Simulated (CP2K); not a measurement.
# CH3BO (SMILES B1CO1), step by step

Aim: a geometry optimisation (PM3), then vibrational wavenumbers of CH3BO. 

The calculation is run with CP2K 2026.2.

5 further runs of the same task are left out: 5 set aside as unsound or not needed.

### 1 Starting point

CH3BO: 6 atoms, total charge 0, spin state singlet. SMILES: `B1CO1`. All atoms were displaced at random from a relaxed shape. The run starts from this shape.

Bond lengths: B1–C2 1.619 Å, B1–O3 1.334 Å, C2–O3 1.472 Å, B1–H4 1.080 Å, C2–H5 1.111 Å, C2–H6 1.059 Å. Angles: B1–C2–O3 50.9°, C2–B1–O3 58.8°, B1–O3–C2 70.3°, B1–C2–H5 123.4°, B1–C2–H6 121.0°, O3–C2–H5 111.8°, O3–C2–H6 111.9°, C2–B1–H4 154.0°, O3–B1–H4 145.6°, H5–C2–H6 115.3°.

### 2 A geometry optimisation at PM3 (run 1)

The input, calc.inp:

```
&FORCE_EVAL
  METHOD Quickstep
  &DFT
    &QS
      METHOD PM3
      EPS_DEFAULT 1.0E-10
      &SE
        &COULOMB
          CUTOFF [angstrom] 50
          RC_RANGE [angstrom] 0
        &END
        &EXCHANGE
          CUTOFF [angstrom] 50
          RC_RANGE [angstrom] 0
        &END
      &END
    &END
    &POISSON
      PERIODIC NONE
      POISSON_SOLVER ANALYTIC
    &END
    &SCF
      SCF_GUESS ATOMIC
      EPS_SCF 1.0E-07
      MAX_SCF 100
      ADDED_MOS 2
      &DIAGONALIZATION
        ALGORITHM STANDARD
      &END
      &MIXING
        METHOD DIRECT_P_MIXING
        ALPHA 0.4
      &END
    &END
    &PRINT
      &MOMENTS
        PERIODIC F
        REFERENCE COM
        MAX_MOMENT 1
      &END
      &MULLIKEN OFF
      &END
      &HIRSHFELD OFF
      &END
    &END
  &END
  &SUBSYS
    &CELL
      ABC 18.8 18 18.3
      PERIODIC NONE
    &END
    &COORD
      B     -0.777563    -0.453015    -0.407366
      C      0.564730     0.126986     0.287408
      O     -0.657127     0.842748    -0.113525
      H     -1.350989    -1.195621    -0.942851
      H      1.451867     0.469813    -0.287414
      H      0.685487     0.111024     1.339549
    &END
    &TOPOLOGY
      &CENTER_COORDINATES
      &END
    &END
  &END
&END

&MOTION
  &GEO_OPT
    OPTIMIZER LBFGS
    MAX_ITER 100
    MAX_FORCE 1.0E-04
    RMS_FORCE 6.7E-05
  &END
  &PRINT
    &TRAJECTORY
      &EACH
        GEO_OPT 1
      &END
    &END
    &FORCES ON
      &EACH
        GEO_OPT 1
      &END
    &END
    &RESTART OFF
    &END
    &RESTART_HISTORY OFF
    &END
  &END
&END

&GLOBAL
  PROJECT_NAME calc
  RUN_TYPE GEO_OPT
  PRINT_LEVEL LOW
&END
```

On the command line:

```
$ OMP_NUM_THREADS=1 cp2k.psmp -i calc.inp -o calc.out
```

Log:

```text
CP2K| version string:                                       CP2K version 2026.2
 CP2K| Input file name                                                  calc.inp

 GLOBAL| Basis set file name                                           BASIS_SET
 GLOBAL| Potential file name                                           POTENTIAL
 GLOBAL| Coordinate file name                                      __STD_INPUT__
 GLOBAL| Method name                                                        CP2K
 GLOBAL| Project name                                                       calc
 GLOBAL| Run type                                                        GEO_OPT
 GLOBAL| FFT library                                                       FFTW3
 GLOBAL| Diagonalization library                                       ScaLAPACK
 GLOBAL| Global print level                                                  LOW
 GLOBAL| Total number of message passing processes                             1
 GLOBAL| Number of threads for this process                                    1
 GLOBAL| CPU model name                          Intel(R) Xeon(R) Platinum 8488C

 GENERATE|  Preliminary Number of Bonds generated:                             0
 GENERATE|  Achieved consistency in connectivity generation.

                                   2008 - 2015

 SEMIEMPIRICAL|                             Coulomb Integral cutoff/taper values
 SEMIEMPIRICAL| Cutoff [a.u.]                                             94.486
 SEMIEMPIRICAL| Taper  [a.u.]                                             94.486
 SEMIEMPIRICAL| Range  [a.u.]                                              0.000

 SEMIEMPIRICAL|                            Exchange Integral cutoff/taper values
 SEMIEMPIRICAL| Cutoff [a.u.]                                             94.486
 SEMIEMPIRICAL| Taper  [a.u.]                                             94.486
 SEMIEMPIRICAL| Range  [a.u.]                                              0.000

 TOTAL NUMBERS AND MAXIMUM NUMBERS

  Total number of            - Atomic kinds:                                   4
                             - Atoms:                                          6
                             - Shell sets:                                     9
                             - Shells:                                         9
                             - Primitive Cartesian functions:                 54
                             - Cartesian basis functions:                     15
                             - Spherical basis functions:                     15

  Maximum angular momentum of the orbital basis functions:                     1

 SCF PARAMETERS         Density guess:                                    ATOMIC
                        --------------------------------------------------------
                        max_scf:                                             100
                        max_scf_history:                                       0
                        max_diis:                                              4
                        --------------------------------------------------------
                        eps_scf:                                        1.00E-07
                        eps_scf_history:                                0.00E+00
                        eps_diis:                                       1.00E-01
                        eps_eigval:                                     1.00E-05
                        --------------------------------------------------------
                        level_shift [a.u.]:                             0.000000
                        added MOs                                         2    0
                        --------------------------------------------------------
                        Mixing method:                           DIRECT_P_MIXING
                        --------------------------------------------------------
                        No outer SCF

 *******************************************************************************
 ***                     STARTING GEOMETRY OPTIMIZATION                      ***
 ***                                 L-BFGS                                  ***
 *******************************************************************************

 L-BFGS| RUNNING THE L-BFGS-B CODE
 L-BFGS| Machine precision = 2.220D-16

 L-BFGS| N =           18    M =            5
 L-BFGS| This problem is unconstrained.

 L-BFGS| At X0         0 variables are exactly at the bounds

 --------------------------
 OPTIMIZATION STEP:      1
 --------------------------

 Extrapolation method: initial_guess

 Number of electrons:                                                         16
 Number of occupied orbitals:                                                  8
 Number of molecular orbitals:                                                10

 Number of orbital functions:                                                 15
 Number of independent orbital functions:                                     15

 SCF WAVEFUNCTION OPTIMIZATION

[... 38 lines left out ...]
  Heat of formation [kcal/mol]:                               -25.25814458302900
[... 56 lines left out ...]
  Heat of formation [kcal/mol]:                               228.24027579320961
[... 56 lines left out ...]
  Heat of formation [kcal/mol]:                               -31.64816224723881
[... 23 lines left out ...]
 OPT| Convergence limit for RMS step size                           0.0015000000
[... 59 lines left out ...]
  Total energy [eV]:                                         -516.00382167431496
[... 23 lines left out ...]
 OPT| Maximum step size is converged                                          NO
[... 52 lines left out ...]
  *** SCF run converged in    19 steps ***
[... 29 lines left out ...]
 OPT| Convergence limit for maximum step size                       0.0030000000
[... 31 lines left out ...]
  Step     Update method      Time    Convergence         Total energy    Change
[... 45 lines left out ...]
 OPT| Total energy [hartree]                                      -18.9641582104
[... 18 lines left out ...]
 OPT| RMS gradient is converged                                               NO
[... 51 lines left out ...]
 SE_DIPOLE| Derivative [a.u.]       0.00000000       0.00000000       0.00000000
[... 26 lines left out ...]
 OPT| Convergence limit for RMS gradient                            0.0000670000
[... 54 lines left out ...]
 SE_DIPOLE| Moment [Debye]         -0.84184803       0.88090468      -0.21758147
[... 49 lines left out ...]
 SE_DIPOLE| Moment [Debye]         -0.82230077       0.89518314      -0.24106533
[... 24 lines left out ...]
 OPT| Maximum gradient is converged                                           NO
[... 55 lines left out ...]
 SE_DIPOLE| Moment [a.u.]          -0.32835594       0.34712336      -0.08646918
[... 24 lines left out ...]
 OPT| Convergence limit for maximum gradient                        0.0001000000
[... 54 lines left out ...]
 SE_DIPOLE| Dipole type                                             non-periodic
[... 22 lines left out ...]
 OPT| RMS step size is converged                                             YES
[... 55 lines left out ...]
  Heat of formation [kcal/mol]:                               -34.38709140912454
[... 23 lines left out ...]
 OPT| Convergence limit for RMS step size                           0.0015000000
[... 52 lines left out ...]
  Total energy [eV]:                                         -516.04906276643737
[... 23 lines left out ...]
 OPT| Maximum step size is converged                                          NO
[... 48 lines left out ...]
  *** SCF run converged in    15 steps ***
[... 29 lines left out ...]
 OPT| Convergence limit for maximum step size                       0.0030000000
[... 31 lines left out ...]
  Step     Update method      Time    Convergence         Total energy    Change
[... 41 lines left out ...]
 OPT| Total energy [hartree]                                      -18.9644677607
[... 18 lines left out ...]
 OPT| RMS gradient is converged                                               NO
[... 51 lines left out ...]
 SE_DIPOLE| Derivative [a.u.]       0.00000000       0.00000000       0.00000000
[... 47 lines left out ...]
 SE_DIPOLE| Derivative [a.u.]       0.00000000       0.00000000       0.00000000
[... 26 lines left out ...]
 OPT| Convergence limit for RMS gradient                            0.0000670000
[... 52 lines left out ...]
 SE_DIPOLE| Moment [Debye]         -0.84199798       0.87460073      -0.18514149
[... 24 lines left out ...]
 OPT| Maximum gradient is converged                                           NO
[... 54 lines left out ...]
 SE_DIPOLE| Moment [a.u.]          -0.33113289       0.34425327      -0.07341625
[... 24 lines left out ...]
 OPT| Convergence limit for maximum gradient                        0.0001000000
[... 52 lines left out ...]
 SE_DIPOLE| Dipole type                                             non-periodic
[... 22 lines left out ...]
 OPT| RMS step size is converged                                             YES
[... 54 lines left out ...]
  Heat of formation [kcal/mol]:                               -34.40169589920345
[... 1 line left out ...]
 SE_DIPOLE| Dipole type                                             non-periodic
 SE_DIPOLE| Moment [a.u.]          -0.33104955       0.34403862      -0.07340182
 SE_DIPOLE| Moment [Debye]         -0.84144394       0.87445886      -0.18656881
 SE_DIPOLE| Derivative [a.u.]       0.00000000       0.00000000       0.00000000

 ENERGY| Total FORCE_EVAL ( QS ) energy [hartree]            -18.964471344585181

 L-BFGS| At iterate   17    f= -1.89645D+01    |proj g|=  9.57907D-05

 OPT| **************************************************************************
 OPT| Step number                                                             17
 OPT| Optimization method                                                  LBFGS
 OPT| Total energy [hartree]                                      -18.9644713446
 OPT| Effective energy change [hartree]                            -0.0000000745
 OPT| Decrease in energy                                                     YES
 OPT| Used time [s]                                                        0.031
 OPT|
 OPT| Maximum step size                                             0.0002105370
 OPT| Convergence limit for maximum step size                       0.0030000000
 OPT| Maximum step size is converged                                         YES
 OPT|
 OPT| RMS step size                                                 0.0001249942
 OPT| Convergence limit for RMS step size                           0.0015000000
 OPT| RMS step size is converged                                             YES
 OPT|
 OPT| Maximum gradient                                              0.0000957907
 OPT| Convergence limit for maximum gradient                        0.0001000000
 OPT| Maximum gradient is converged                                          YES
 OPT|
 OPT| RMS gradient                                                  0.0000495127
 OPT| Convergence limit for RMS gradient                            0.0000670000
 OPT| RMS gradient is converged                                              YES
 OPT| **************************************************************************
 OPT| Estimated peak process memory after this step [MiB]                    188

 *******************************************************************************
 ***                    GEOMETRY OPTIMIZATION COMPLETED                      ***
 *******************************************************************************

 write_final_structure: Optimization converged, writing XYZ file gladly:
  calc-FINAL-1_17.xyz

 write_final_structure: Optimization converged, writing CIF file gladly:
  calc-FINAL-1_17.cif

 write_final_structure: Done!

                    Reevaluating energy at the minimum

 Extrapolation method: ASPC

 Number of electrons:                                                         16
 Number of occupied orbitals:                                                  8
 Number of molecular orbitals:                                                10

 Number of orbital functions:                                                 15
 Number of independent orbital functions:                                     15

 SCF WAVEFUNCTION OPTIMIZATION

  Step     Update method      Time    Convergence         Total energy    Change
  ------------------------------------------------------------------------------
     1 P_Mix/Diag. 0.40E+00    0.0     0.00014168       -18.9644712169 -1.90E+01
     2 P_Mix/Diag. 0.40E+00    0.0     0.00010594       -18.9644712563 -3.94E-08
     3 DIIS/Diag.  0.12E-04    0.0     0.00012104       -18.9644712853 -2.90E-08
     4 DIIS/Diag.  0.34E-05    0.0     0.00000804       -18.9644713444 -5.91E-08
     5 DIIS/Diag.  0.51E-05    0.0     0.00002070       -18.9644713441  2.91E-10
     6 DIIS/Diag.  0.11E-05    0.0     0.00000458       -18.9644713446 -4.83E-10
     7 DIIS/Diag.  0.39E-06    0.0     0.00000064       -18.9644713446 -1.53E-11
     8 DIIS/Diag.  0.30E-06    0.0     0.00000040       -18.9644713446 -8.28E-13
     9 DIIS/Diag.  0.25E-06    0.0     0.00000073       -18.9644713446 -3.94E-13
    10 DIIS/Diag.  0.15E-06    0.0     0.00000020       -18.9644713446 -4.97E-13
    11 DIIS/Diag.  0.17E-06    0.0     0.00000025       -18.9644713446  8.17E-14
    12 DIIS/Diag.  0.14E-06    0.0     0.00000019       -18.9644713446 -1.53E-13
    13 DIIS/Diag.  0.11E-06    0.0     0.00000015       -18.9644713446 -9.59E-14
    14 DIIS/Diag.  0.93E-07    0.0     0.00000006       -18.9644713446 -4.62E-14

  *** SCF run converged in    14 steps ***

  Core-core repulsion energy [eV]:                            714.22616474240965
  Core Hamiltonian energy [eV]:                              -814.36189847099115
  Two-electron integral energy [eV]:                         -831.82755133118042
  Electronic energy [eV]:                                   -1230.27567413658130

  Total energy [eV]:                                         -516.04950939417165

  Atomic reference energy [eV]:                               514.55771078537828
  Heat of formation [kcal/mol]:                               -34.40169589928148

 SE_DIPOLE| Dipole type                                             non-periodic
 SE_DIPOLE| Moment [a.u.]          -0.33104832       0.34403931      -0.07340127
 SE_DIPOLE| Moment [Debye]         -0.84144082       0.87446062      -0.18656741
 SE_DIPOLE| Derivative [a.u.]       0.00000000       0.00000000       0.00000000

 ENERGY| Total FORCE_EVAL ( QS ) energy [hartree]            -18.964471344585256

 MEMORY| Estimated peak process memory [MiB]                                 188

 -------------------------------------------------------------------------------
 -                                                                             -
 -                                T I M I N G                                  -
 -                                                                             -
 -------------------------------------------------------------------------------
 SUBROUTINE                       CALLS  ASD         SELF TIME        TOTAL TIME
                                MAXIMUM       AVERAGE  MAXIMUM  AVERAGE  MAXIMUM
 CP2K                                 1  1.0    0.003    0.003    0.774    0.774
 cp_geo_opt                           1  2.0    0.000    0.000    0.766    0.766
 geoopt_lbfgs                         1  3.0    0.000    0.000    0.766    0.766
 cp_eval_at                          22  5.0    0.003    0.003    0.758    0.758
 cp_opt_gopt_step                    17  4.0    0.003    0.003    0.746    0.746
 qs_forces                           21  6.0    0.002    0.002    0.735    0.735
 qs_energies                         22  6.9    0.001    0.001    0.722    0.722
 scf_env_do_scf                      22  7.9    0.001    0.001    0.671    0.671
 scf_env_do_scf_inner_loop          380  8.9    0.017    0.017    0.670    0.670
 qs_scf_new_mos                     380  9.9    0.004    0.004    0.505    0.505
 calculate_dm_sparse                401 10.9    0.002    0.002    0.317    0.317
 cp_dbcsr_plus_fm_fm_t              401 11.9    0.004    0.004    0.314    0.314
 dbcsr_multiply_generic             401 12.9    0.014    0.014    0.233    0.233
 make_m2s                           802 13.9    0.008    0.008    0.132    0.132
 rebuild_ks_matrix                  401 10.8    0.001    0.001    0.121    0.121
 -------------------------------------------------------------------------------

 -------------------------------------------------------------------------------
```

Run time: 1.7 s. Hardware: 1 thread of Intel Xeon Platinum 8488C (Sapphire Rapids), shared host; peak memory 0.18 GiB.

The path in brief:

| step | energy from the first frame kept (eV) | largest force (eV/Å) |
| --- | --- | --- |
| 1 | 0.0000 | 2.8169 |
| 2 | -0.0737 | 0.9430 |
| 3 | -0.0993 | 0.6015 |
| 4 | -0.1109 | 0.2969 |
| 5 | -0.1155 | 0.2274 |
| 6 | -0.1172 | 0.2214 |
| 7 | -0.1184 | 0.0613 |
| 8 | -0.1185 | 0.0394 |
| 9 | -0.1188 | 0.0424 |
| 10 | -0.1190 | 0.0564 |
| 11 | -0.1192 | 0.0278 |
| 12 | -0.1193 | 0.0335 |
| 13 | -0.1194 | 0.0309 |
| 14 | -0.1194 | 0.0114 |
| 15 | -0.1194 | 0.0161 |
| 16 | -0.1194 | 0.0083 |
| 17 | -0.1194 | 0.0060 |
| 18 | -0.1194 | 0.0060 |

After the run. Bond lengths: B1–C2 1.533 Å, B1–O3 1.371 Å, C2–O3 1.411 Å, B1–H4 1.183 Å, C2–H5 1.093 Å, C2–H6 1.093 Å. Angles: B1–C2–O3 55.3°, C2–B1–O3 57.8°, B1–O3–C2 66.9°, B1–C2–H5 122.2°, B1–C2–H6 122.2°, O3–C2–H5 115.7°, O3–C2–H6 115.7°, C2–B1–H4 161.1°, O3–B1–H4 141.1°, H5–C2–H6 112.5°.

[end of part 1 of 2]
